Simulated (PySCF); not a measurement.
A run for PySCF: R-B3LYP/6-31G* on F2, a point of a bond scan (R = 1.257 Å).

```python
from pyscf import gto, scf, dft, mp
from pyscf.data.elements import chemcore

mol = gto.M(
    atom='''
    F    -0.00000000   -0.00000000   -0.69823212
    F     0.00000000    0.00000000    0.55858570
    ''',
    basis='6-31g*',
    cart=True,
    charge=0, spin=0, verbose=3, max_memory=1800)
mf = dft.RKS(mol, xc='b3lyp')
mf.conv_tol = 1e-8
mf.max_cycle = 100
mf.kernel()
if not mf.converged:
    mf = mf.newton().run(mf.mo_coeff, mf.mo_occ)
```

Task: What total energy does the run end on?

Result: -199.4773 hartree.
